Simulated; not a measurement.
## Molecular dynamics of CH₅AlCl

Input file:

```yaml
crystal:
  periodic: [false, false, false]
  atoms:
    - { symbol: Al, position_ang: [0.030611, 0.00152, -0.010408] }
    - { symbol: H, position_ang: [-0.085906, -0.002709, 1.619032] }
    - { symbol: C, position_ang: [1.695771, 0.011111, -1.022571] }
    - { symbol: H, position_ang: [2.016316, -1.015737, -1.241812] }
    - { symbol: H, position_ang: [1.585103, 0.527469, -1.982222] }
    - { symbol: H, position_ang: [2.505729, 0.489435, -0.460065] }
    - { symbol: Cl, position_ang: [-1.807411, -0.02783, -1.0578] }
    - { symbol: H, position_ang: [-0.084712, 0.016643, 3.125046] }
magnetization:
  spin_polarized: true
  initial_magnetization: 1
basis:
  gaussian: { orbitals: "6-31G*" }
hamiltonian:
  xc: pbe0
  dispersion: d4
md:
  timestep: 0.5
  n_steps: 200
  ensemble: nve
  temperature: 300.0
  initial_velocities: maxwell_boltzmann
  seed: 6362
```

Launched with:

```bash
$ dft run input.yaml --threads 1 --pin off --max-ram 2048MiB --backend cpu --events-out ev --progress --plain --runs-dir out
```

It starts at the highest image of a converged band. Of that band: A vibrational analysis at the climbing image gives one clearly imaginary mode, 568i cm⁻¹, and a faint second one (24i cm⁻¹) that may be numerical noise or a soft torsion: probably a first-order saddle point.

Output, in part (step lines, the closing report, with atoms numbered from 0):

```
md step     0: t =     0.00 fs  T =   300.0 K  F+E_penalty+E_count = -20227.80472293 eV  E_kin = 0.232668 eV  conserved = -20227.57205494 eV  (26 SCF iters)
md step     1: t =     0.50 fs  T =   296.7 K  F+E_penalty+E_count = -20227.80213307 eV  E_kin = 0.230134 eV  conserved = -20227.57199952 eV  (26 SCF iters)
md step     2: t =     1.00 fs  T =   288.0 K  F+E_penalty+E_count = -20227.79525099 eV  E_kin = 0.223363 eV  conserved = -20227.57188787 eV  (26 SCF iters)
md step     3: t =     1.50 fs  T =   275.9 K  F+E_penalty+E_count = -20227.78575878 eV  E_kin = 0.214000 eV  conserved = -20227.57175897 eV  (25 SCF iters)
md step     4: t =     2.00 fs  T =   263.0 K  F+E_penalty+E_count = -20227.77562800 eV  E_kin = 0.203972 eV  conserved = -20227.57165560 eV  (25 SCF iters)
md step     5: t =     2.50 fs  T =   251.2 K  F+E_penalty+E_count = -20227.76645934 eV  E_kin = 0.194851 eV  conserved = -20227.57160831 eV  (25 SCF iters)
md step     6: t =     3.00 fs  T =   241.6 K  F+E_penalty+E_count = -20227.75900794 eV  E_kin = 0.187384 eV  conserved = -20227.57162441 eV  (24 SCF iters)
md step     7: t =     3.50 fs  T =   233.9 K  F+E_penalty+E_count = -20227.75306121 eV  E_kin = 0.181374 eV  conserved = -20227.57168749 eV  (25 SCF iters)
[... lines left out ...]
md step   197: t =    98.50 fs  T =   233.5 K  F+E_penalty+E_count = -20227.75266474 eV  E_kin = 0.181067 eV  conserved = -20227.57159760 eV  (24 SCF iters)
md step   198: t =    99.00 fs  T =   239.6 K  F+E_penalty+E_count = -20227.75757907 eV  E_kin = 0.185834 eV  conserved = -20227.57174543 eV  (25 SCF iters)
md step   199: t =    99.50 fs  T =   245.8 K  F+E_penalty+E_count = -20227.76250443 eV  E_kin = 0.190631 eV  conserved = -20227.57187337 eV  (25 SCF iters)
md step   200: t =   100.00 fs  T =   249.5 K  F+E_penalty+E_count = -20227.76546624 eV  E_kin = 0.193533 eV  conserved = -20227.57193334 eV  (27 SCF iters)
Total energy: -20227.76550268 eV, -743.3566713518 hartree
Atom 0 at     0.028829    -0.253229    -0.084227 Å, force     0.274335     0.279825     0.181888 eV/Å
Atom 1 at    -0.112433    -0.442934     1.475826 Å, force    -0.007710    -0.185001     0.126214 eV/Å
Atom 2 at     1.704116     0.147966    -1.018406 Å, force    -1.156960     0.034565     0.113391 eV/Å
Atom 3 at     2.580704    -0.359846    -0.620352 Å, force     0.177055     0.116772    -0.121152 eV/Å
Atom 4 at     1.543386    -0.013030    -2.084628 Å, force     0.370213    -0.154876    -0.179636 eV/Å
Atom 5 at     1.750645     1.238711    -0.881688 Å, force     0.440665    -0.022296     0.048360 eV/Å
Atom 6 at    -1.807594     0.067135    -1.066210 Å, force    -0.097515    -0.067776    -0.165209 eV/Å
Atom 7 at     0.128916     1.440660     5.392905 Å, force    -0.000083    -0.001212    -0.003857 eV/Å
Dipole moment:     0.441691    -0.093373     0.035587 e Å
```

The steps, from the saved trajectory:

| time (fs) | T (K) | potential energy less start (eV) | conserved less start (meV/atom) |
| --- | --- | --- | --- |
| 0 | 300 | 0.000 | 0.00 |
| 3 | 242 | 0.046 | 0.05 |
| 6 | 183 | 0.091 | 0.04 |
| 9 | 151 | 0.116 | 0.05 |
| 12 | 147 | 0.119 | 0.05 |
| 15 | 145 | 0.121 | 0.02 |
| 18 | 118 | 0.142 | 0.07 |
| 21 | 171 | 0.100 | 0.02 |
| 24 | 204 | 0.075 | 0.05 |
| 27 | 238 | 0.049 | 0.02 |
| 30 | 203 | 0.076 | 0.04 |
| 33 | 176 | 0.097 | 0.06 |
| 36 | 217 | 0.064 | 0.02 |
| 39 | 235 | 0.051 | 0.05 |
| 42 | 261 | 0.031 | 0.01 |
| 45 | 240 | 0.047 | 0.07 |
| 48 | 282 | 0.015 | 0.02 |
| 51 | 288 | 0.010 | 0.04 |
| 54 | 262 | 0.030 | 0.03 |
| 57 | 200 | 0.078 | 0.03 |
| 60 | 147 | 0.119 | 0.07 |
| 63 | 193 | 0.083 | 0.02 |
| 66 | 207 | 0.073 | 0.06 |
| 69 | 232 | 0.053 | 0.02 |
| 72 | 228 | 0.056 | 0.05 |
| 75 | 260 | 0.031 | 0.04 |
| 78 | 299 | 0.001 | 0.01 |
| 81 | 265 | 0.027 | 0.05 |
| 84 | 242 | 0.045 | 0.03 |
| 87 | 220 | 0.062 | 0.07 |
| 90 | 287 | 0.010 | 0.01 |
| 93 | 284 | 0.013 | 0.05 |
| 96 | 263 | 0.029 | 0.03 |
| 99 | 240 | 0.047 | 0.04 |

All steps were run. The conserved energy stayed within 0.075 meV per atom of its start (net change 0.015 meV per atom), so the integration is sound. A run of 0.1 ps of so small a system gives no equilibrium averages.

Between its relaxed ends the band would form H2–H8 and break Al1–H2. These pairs go: H2–H8 1.51 → 4.35 Å, Al1–H2 1.63 → 1.58 Å. In the last frame they stand as before the step (other bonds may differ from the relaxed reactants and products). It ends as CH4AlCl + H. Pairs count as bonded within 1.25 times the sum of covalent radii (0.12 Å more for H–H).

Last frame:

```xyz
8
Properties=species:S:1:pos:R:3
Al 0.029 -0.253 -0.084
H -0.112 -0.443 1.476
C 1.704 0.148 -1.018
H 2.581 -0.360 -0.620
H 1.543 -0.013 -2.085
H 1.751 1.239 -0.882
Cl -1.808 0.067 -1.066
H 0.129 1.441 5.393
```

Run time: 11 min on 1 thread of Arm Neoverse V2, with other jobs on the host, peak memory 0.16 GiB.
